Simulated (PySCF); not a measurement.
Isomers C4H8N2:

A. SMILES C(/C)=N/N=C/C
B. `CN1CCC=N1`
C. SMILES C=N/N=C\CC

Spectrum 1. $^{1}$H NMR (300 MHz, computed): δ 6.12 (t, 1H), 6.03 (m, 1H), 6.02 (m, 1H), 2.00 (m, 2H), 1.12 (t, 3H). $^{13}$C{$^{1}$H} NMR (computed): δ 129.3 (CH), 114.0 (CH2), 23.4 (CH2), 14.5 (CH3).

Spectrum 2. $^{1}$H NMR (300 MHz, computed): δ 6.37 (q, 1H), 6.34 (q, 1H), 2.11 (d, 3H), 1.67 (d, 3H). $^{13}$C{$^{1}$H} NMR (computed): δ 128.3 (CH), 127.0 (CH), 24.2 (CH3), 14.2 (CH3).

Spectrum 3. $^{1}$H NMR (300 MHz, computed): δ 6.09 (t, J = 2.5 Hz, 1H), 3.10 (m, 2H), 2.98 (s, 3H), 2.82 (m, 2H). $^{13}$C{$^{1}$H} NMR (computed): δ 134.1 (CH), 53.2 (CH2), 42.3 (CH3), 37.6 (CH2).

Single conformer, no solvent, fast rotation and ring inversion assumed for equivalent nuclei, no relativistic terms. Structure optimised with GFN2-xTB; PBE0/pcSseg-1 with gauge-including orbitals; J: B3LYP/pcJ-1 (spin–dipole term left out of most H,H and C,H couplings); PySCF.

Scale: $^{1}$H, $^{13}$C against TMS (reference shieldings calculated alike). Multiplet labels drop J under 1 Hz and among equivalent protons, and merge close values. Unscaled 3J(H,H) run several per cent high. Where no couplings were computed, multiplicities follow the n + 1 count of equivalent neighbours, and m marks all less simple cases (inequivalent or close neighbours, rings, F or P nearby). Vicinal couplings that depend on rotamer populations or ring flexing (ring, CH–CH, X–H and H–F types) are those of the one conformer. Shifts are as computed. Against solution values, carbons near 30 ppm lie about +3 ppm off and those near 130 ppm about +5 ppm. Of 1211 compounds with measured shifts, 218 miss one by over three times the rms of a fit or turn the order of signals round; such compounds aren't used in these exercises.

Task: Match each spectrum to its structure.

Result: 1–C, 2–A, 3–B.

- Spectrum 1 (C): 4 $^{13}$C signals; δC 23.4 is an sp3 CH2; δC 14.5 is a methyl carbon.
- Spectrum 2 (A): 4 $^{13}$C signals; δC 24.2 is a methyl carbon; δC 14.2 is a methyl carbon.
- Spectrum 3 (B): 4 $^{13}$C signals; δC 53.2 is an sp3 CH2 bonded to N; δC 42.3 is a methyl carbon bonded to N.

Wall-clock times with 14 atoms in the input: PBE0/pcSseg-1 NMR shielding (3 runs), 18 to 39 s each; B3LYP/pcJ-1 indirect spin-spin coupling, 83 s. They ran on one thread of Arm Neoverse V1 or Intel Xeon Platinum 8259CL (where recorded). The times give a sense of scale, and aren't a controlled comparison. Some hosts were shared with other jobs.
